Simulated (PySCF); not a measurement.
C4H7NO.
SMILES with atom numbers: `[H]/[N:4]=[CH:3]\[C:2](=[CH2:1])[O:5][CH3:6]` (hydrogens: H7, H8 on C1; H9 on C3; H10 on N4; H11, H12, H13 on C6)

Computed with core-valence-separated Tamm–Dancoff BHandHLYP/aug-pcX-1 (pcseg-1 on H) in PySCF, non-relativistic, gas phase, PBE0-D3(BJ)/def2-SVP geometry.

Computed oxygen K-edge spectrum, Gaussian lines of 0.6 eV full width, highest printed point 100; it ends one width below the last computed root. Absolute energies from this functional tend to lie a few eV below measured edges; no shift was applied.

photon energy (eV), absorption and a bar:
```
    532.4          1 
    532.5          2 
    532.6          5 #
    532.7         11 ###
    532.8         20 ######
    532.9         33 ##########
    533.0         45 #############
    533.1         53 ################
    533.2         54 ################
    533.3         47 ##############
    533.4         35 ##########
    533.5         23 #######
    533.6         13 ####
    533.7          8 ##
    533.8          7 ##
    533.9         12 ###
    534.0         23 #######
    534.1         41 ############
    534.2         61 ##################
    534.3         80 ########################
    534.4         92 ############################
    534.5         93 ############################
    534.6         86 ##########################
    534.7         74 ######################
    534.8         61 ##################
    534.9         47 ##############
    535.0         34 ##########
    535.1         25 #######
    535.2         20 ######
    535.3         21 ######
    535.4         29 #########
    535.5         44 #############
    535.6         62 ##################
    535.7         81 ########################
    535.8        100 ##############################
```

Task: Where are the maxima, and which lines make them up?

Result: 2 maxima:
- 533.2 eV: O5 (ether oxygen), 533.16 eV, f = 0.010, 100 % of the height at the exact maximum
- 534.5 eV: O5 (ether oxygen), 534.41 eV, f = 0.015, 86 % of the height at the exact maximum; O5 (ether oxygen), 534.82 eV, f = 0.006, 14 % of the height at the exact maximum

Further lines of some strength in the range: O5, 535.69 eV, f = 0.007.

Roots within 0.03 eV on the same or equivalent atoms count as one line; shares under 12 % aren't listed.

Vibrational structure and lifetime widths aren't in the curve. The ionisation threshold wasn't computed; near and above it a finite basis only mimics Rydberg series and continuum.

Conformer computed: `[H]/[N:4]=[CH:3]\[C:2](=[CH2:1])[O:5][CH3:6]`: C1–C2–C3–N4 179°, C1–C2–O5–C6 0°.

One conformer stands for the species.

The PySCF run behind this (13 atoms in its input) took 16 s of wall time on one thread of AMD EPYC 7B13, with a peak memory of 1 GiB. The host was shared with other jobs.
